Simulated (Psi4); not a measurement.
**UHF/aug-cc-pCVDZ run of NO (nitric oxide)**

Aim: the electrostatic solvation energy at fixed shape (ddPCM, carbon tetrachloride) of NO (nitric oxide) at UHF/aug-cc-pCVDZ, from 2 runs. 

Program for the calculation: Psi4 1.11.

1 further run of the same task is left out (set aside as unsound or not needed).

### 1 Starting point

NO has 2 atoms, charge 0, and is taken as a doublet. As SMILES, `[N]=O`. Geometry: relaxed at GFN2-xTB.

Bond lengths: N1–O2 1.155 Å.

### 2 Energy and one-electron properties at UHF/aug-cc-pCVDZ

job.json reads:

```json
{
  "schema_name": "qcschema_input",
  "schema_version": 1,
  "molecule": {
    "schema_name": "qcschema_molecule",
    "schema_version": 2,
    "symbols": ["N", "O"],
    "geometry": [-0.92640044, 0.33911135, -0.46738596, 0.92640044, -0.33911135, 0.46738596],
    "molecular_charge": 0,
    "molecular_multiplicity": 2,
    "fix_symmetry": "c1"
  },
  "driver": "energy",
  "model": {
    "method": "scf",
    "basis": "aug-cc-pCVDZ"
  },
  "keywords": {
    "reference": "uhf",
    "scf_type": "pk",
    "scf_properties": ["ESP_AT_NUCLEI", "MULLIKEN_CHARGES"]
  }
}
```

Command:

```sh
$ psi4 --qcschema job.json -n 1 --memory 1600MB
```

stdout:

```text
[...]
  Running in c1 symmetry.
[...]
  Nuclear repulsion =   25.649631870830021
[...]
  Multiplicity = 2
[...]
  Nalpha       = 8
  Nbeta        = 7
[...]
    Number of basis functions: 54
[...]
   @UHF iter   1:  -129.24496347065752   -7.74906e-01   4.06549e-03 ADIIS/DIIS
[...]
   @UHF iter  14:  -129.26980647370715   -5.82288e-08   9.01257e-07 DIIS
[...]
   @S^2 Observed:                8.040135403E-01
[...]
    Orbital Energies [Eh]
    ---------------------
    Alpha Occupied:
       1A    -20.711206     2A    -15.746958     3A     -1.617412
       4A     -0.975137     5A     -0.788959     6A     -0.701510
       7A     -0.645652     8A     -0.429261
    Alpha Virtual:
       9A      0.070363    10A      0.099627    11A      0.141183
      12A      0.149988    13A      0.157811    14A      0.222881
      15A      0.237868    16A      0.255106    17A      0.389418
      18A      0.614132    19A      0.626053    20A      0.626642
      21A      0.808614    22A      0.820336    23A      0.870977
      24A      0.910197    25A      0.995894    26A      1.024937
[...]
  @UHF Final Energy:  -129.26980647370715
   => Energetics <=
    Nuclear Repulsion Energy =             25.6496318708300208
    One-Electron Energy =                -227.3985867724713330
    Two-Electron Energy =                  72.4791484279341631
    Total Energy =                       -129.2698064737071491
  UHF NO Occupations:
  HONO-2 :    6  A 1.9964781
  HONO-1 :    7  A 1.9788613
[...]
 Multipole Moments:
 ------------------------------------------------------------------------------------
     Multipole            Electronic (a.u.)      Nuclear  (a.u.)        Total (a.u.)
 ------------------------------------------------------------------------------------
 L = 1.  Multiply by 2.5417464519 to convert [e a0] to [Debye]
 Dipole X            :          0.0000000            0.0000000            0.0000000
 Dipole Y            :          0.0000000           -0.0000000            0.0000000
 Dipole Z            :         -0.1066572            0.0043806           -0.1022765
 Magnitude           :                                                    0.1022765
[...]
  Mulliken Charges: (a.u.)
   Center  Symbol    Alpha    Beta     Spin     Total
       1     N     3.82977  2.81358  1.01618  0.35665
       2     O     4.17023  4.18642 -0.01618 -0.35665
   Total alpha =  8.00000, Total beta =  7.00000, Total charge = -0.00000
[...]
```

The result, in JSON:

```text
{
 "driver": "energy",
 "model": {
  "method": "scf",
  "basis": "aug-cc-pCVDZ"
 },
 "success": true,
 "return_result": -129.26980647370715,
 "properties": {
  "calcinfo_nbasis": 54,
  "calcinfo_nmo": 54,
  "calcinfo_nalpha": 8,
  "calcinfo_nbeta": 7,
  "calcinfo_natom": 2,
  "nuclear_repulsion_energy": 25.64963187083002,
  "return_energy": -129.26980647370715,
  "scf_one_electron_energy": -227.39858677247133,
  "scf_two_electron_energy": 72.47914842793416,
  "scf_dipole_moment": [1.8173014214111644e-15, 7.839450772621895e-16, -0.10227652753820915],
  "scf_total_energy": -129.26980647370715,
  "scf_iterations": 14
 }
}
```

Run time: 1.4 s. Hardware: 1 thread of Intel Xeon 6975P-C (Granite Rapids), shared host; peak memory 0.2 GiB.

Atomic charges (e):

| atom | Mulliken |
| --- | --- |
| N1 | +0.357 |
| O2 | -0.357 |

### 3 The charge distribution at UHF/aug-cc-pCVDZ (ddPCM carbon tetrachloride)

job.dat reads:

```
memory 1600 MB

molecule molecule1 {
  0 2
  N
  O 1 r2

  r2 = 1.155335
  symmetry c1
}

set {
  basis         aug-cc-pCVDZ
  reference     uhf
  scf_type      pk
  d_convergence 1e-07
  maxiter       60
  ddx           true
  ddx_model     pcm
  ddx_solvent   carbontetrachloride
  ddx_radii_set uff
}

e, wfn = energy('hf', return_wfn=True)
oeprop(wfn, 'ESP_AT_NUCLEI', 'MULLIKEN_CHARGES', title='HF')
```

Command:

```sh
$ psi4 -i job.dat -o job.out -n 1
```

job.out:

```text
[...]
  Running in c1 symmetry.
[...]
  Nuclear repulsion =   25.649637375756821
[...]
  Multiplicity = 2
[...]
  Nalpha       = 8
  Nbeta        = 7
[...]
    Number of basis functions: 54
[...]
   @UHF iter   1:  -129.24542515248390   -7.75362e-01   4.04443e-03 ADIIS/DIIS
[...]
   @UHF iter  16:  -129.27005569254121   -1.04719e-08   4.68770e-08 DIIS
[...]
   @S^2 Observed:                8.028874950E-01
[...]
    Orbital Energies [Eh]
    ---------------------
    Alpha Occupied:
       1A    -20.710495     2A    -15.746676     3A     -1.616856
       4A     -0.974780     5A     -0.788413     6A     -0.701124
       7A     -0.644973     8A     -0.428810
    Alpha Virtual:
       9A      0.071422    10A      0.098294    11A      0.140270
      12A      0.150370    13A      0.160968    14A      0.221761
      15A      0.235320    16A      0.255370    17A      0.388056
      18A      0.614403    19A      0.627701    20A      0.628272
      21A      0.808833    22A      0.821673    23A      0.870805
      24A      0.911023    25A      0.996414    26A      1.026634
[...]
  @UHF Final Energy:  -129.27005569254121
   => Energetics <=
    Nuclear Repulsion Energy =             25.6496373757568215
    One-Electron Energy =                -227.3980543871460327
    Two-Electron Energy =                  72.4786169938701335
    DD Solvation Energy =                 -0.0002556750221083
    Total Energy =                       -129.2700556925412059
  UHF NO Occupations:
  HONO-2 :    6  A 1.9964905
[...]
 Multipole Moments:
 ------------------------------------------------------------------------------------
     Multipole            Electronic (a.u.)      Nuclear  (a.u.)        Total (a.u.)
 ------------------------------------------------------------------------------------
 L = 1.  Multiply by 2.5417464519 to convert [e a0] to [Debye]
 Dipole X            :          0.0000000            0.0000000            0.0000000
 Dipole Y            :         -0.0000000            0.0000000           -0.0000000
 Dipole Z            :         -0.1171640            0.0043806           -0.1127834
 Magnitude           :                                                    0.1127834
[...]
  Mulliken Charges: (a.u.)
   Center  Symbol    Alpha    Beta     Spin     Total
       1     N     3.82563  2.81170  1.01393  0.36267
       2     O     4.17437  4.18830 -0.01393 -0.36267
   Total alpha =  8.00000, Total beta =  7.00000, Total charge =  0.00000
    Psi4 run time: 0:00:01.64
```

Wall time 2.4 s (1 thread of Intel Xeon 6975P-C (Granite Rapids), shared host); peak memory 0.23 GiB.

Atomic charges (e):

| atom | Mulliken |
| --- | --- |
| N1 | +0.363 |
| O2 | -0.363 |

### 4 Summary of results

Level: UHF/aug-cc-pCVDZ.

| quantity | value |
| --- | --- |
| gas phase: total energy | -129.26981 Eh |
| gas phase: dipole moment | 0.26 D |
| gas phase: HOMO energy (highest over α and β) | -11.68 eV |
| gas phase: LUMO energy (lowest over α and β) | 1.91 eV |
| gas phase: ⟨S²⟩ | 0.804 |
| ddPCM, carbon tetrachloride: total energy | -129.27006 Eh |
| ddPCM, carbon tetrachloride: dipole moment | 0.29 D |
| ddPCM, carbon tetrachloride: HOMO energy (highest over α and β) | -11.67 eV |
| ddPCM, carbon tetrachloride: LUMO energy (lowest over α and β) | 1.94 eV |
| ddPCM, carbon tetrachloride: solvent term in the energy | -0.7 kJ/mol |
| ddPCM, carbon tetrachloride: ⟨S²⟩ | 0.803 |
| energy change from gas to solvent at fixed shape | -0.007 eV |

In words: The solvent model (ddPCM, carbon tetrachloride) lowers the energy by 0.01 eV (−0.2 kcal/mol) at the same shape. It holds the electrostatic part alone, without cavity or dispersion terms.
